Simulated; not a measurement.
Input (PBE0/def2-TZVPD):

Input:
```yaml
crystal:
  periodic: [false, false, false]
  atoms:
    - {symbol: O, position_ang: [-0.00000000, -0.00000000, -1.68048500]}
    - {symbol: C, position_ang: [-0.00000000, -0.00000000, -0.52503293]}
    - {symbol: S, position_ang: [0.00000000, 0.00000000, 1.03712985]}
basis:
  gaussian:
    orbitals: def2-TZVPD
hamiltonian:
  xc: {name: PBE0}
total_charge: -1
magnetization: {spin_polarized: true, initial_magnetization: 1}
```

End of the output:

```
integrals: 0.03 GiB planned
673 factors; their error is unknown
mean field: 0.46 GiB planned
mean field evaluation 1: about -13911.6399 eV, gradient 1.5e1 eV
mean field evaluation 2: about -13902.7363 eV, gradient 4.4e1 eV
mean field evaluation 4: about -13912.9846 eV, gradient 6.7e0 eV
mean field evaluation 8: about -13913.3116 eV, gradient 5.0e-1 eV
mean field evaluation 16: about -13913.3548 eV, gradient 2.8e-3 eV
mean field evaluation 32: about -13913.3483 eV, gradient 8.0e-1 eV
mean field evaluation 64: about -13912.2868 eV, gradient 1.1e1 eV
mean field evaluation 96: about -13913.3556 eV, gradient 2.4e-1 eV
integrals: 0.11 GiB planned
a density is far from that of the atoms, so the factors are made again for it
821 factors; integrals over basis functions are off by at most 1.3e-3 eV
mean field: 0.55 GiB planned
mean field evaluation 128: about -13913.3582 eV, gradient 6.7e-5 eV
mean field -13913.35823051 eV, -511.3064841582 hartree, gradient 8.6e-6 eV, S^2 0.750552; 0 other end points of the search recorded, 0 dependent functions left out
reference -13913.35825872 eV, -511.3064851951 hartree; 16, 15 occupied and 107, 108 virtual orbitals, 821 factors
Total energy: -13913.35825872 eV, -511.3064851951 hartree
```

This state (charge -1, doublet) is run at the relaxed geometry of the species with charge 0 and multiplicity 1.
